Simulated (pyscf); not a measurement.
Optimised with ωB97X-D3(BJ)/def2-SVP in PySCF. Correlated levels are frozen-core, on RHF or UHF. ΔMP2 is the change of the MP2 total energy from the triple- to the quadruple-zeta basis.

Q: HO–B(OH)–OH (SMILES OB(O)O) + H• (SMILES [H]) → O=B–OH (SMILES O=BO) + H₂O (SMILES O) + H• (SMILES [H])
Surface: doublet. Broken: H–O, B–O. Formed: H–O. Give ΔE‡ and ΔE from CCSD(T)/def2-TZVPP + ΔMP2(QZVPP), relative to the separated reactants.

A: ΔE‡ = 229.4 kJ/mol, ΔE = +226.0 kJ/mol. Zero-point energy shifts the barrier by -1.4 kJ/mol. It is a concerted fragmentation, with an imaginary mode of 268i cm⁻¹. On the product side the descent ends in a bound adduct (not fully relaxed), 46.3 kJ/mol under the separated species and 41.9 kJ/mol under the saddle at ωB97X-D3(BJ)/def2-TZVP. The same reactants have a lower exit, to H₂O + [HO–B–OH]• (barrier +162.7 kJ/mol at ωB97M-D3(BJ)/def2-TZVP, against +224.5 kJ/mol here). This is the saddle that the search found; another between the same sides may lie lower. The CCSD(T) − MP2 part came from the unnamed code, without density fitting, on the same reference.
